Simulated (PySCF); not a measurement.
## diethyl sulfide: adiabatic energies of losing or gaining an electron at several levels

Structure: `CCSCC` (C4H10S).

All levels share the PBE0-D3(BJ)/ma-def2-SVP structures and the GFN2-xTB thermal terms; only the single-point energies (PySCF) change. Values are adiabatic energies of losing or gaining an electron (0 K, eV).

Measured (NIST Chemistry WebBook): adiabatic ionisation energy 8.42 eV.

| level | ionisation energy to the radical cation | time |
| --- | --- | --- |
| OPBE/ma-def2-TZVP | 8.07 | 4.4 min |
| PBE0-D3(BJ)/ma-def2-TZVP | 8.19 | – |
| PBE0-D3(BJ)/def2-SV(P) | 8.28 | 38 s |
| PBE0-D3(BJ)/ma-def2-SVP | 8.32 | 67 s |
| PBE0-D3(BJ)/pcseg-1 | 8.34 | 55 s |

Times are wall times for all single points of a level on 1 thread of Arm Neoverse V1, a shared host; the dash marks the run that also made the structures. OPBE ran on a slower path of this set-up, which computes the density-fitting integrals anew in every SCF cycle while the other levels store them. So the times needn't show the usual order of cost, and those levels read slower than they are.

The spread: 0.27 eV, from 8.07 to 8.34.
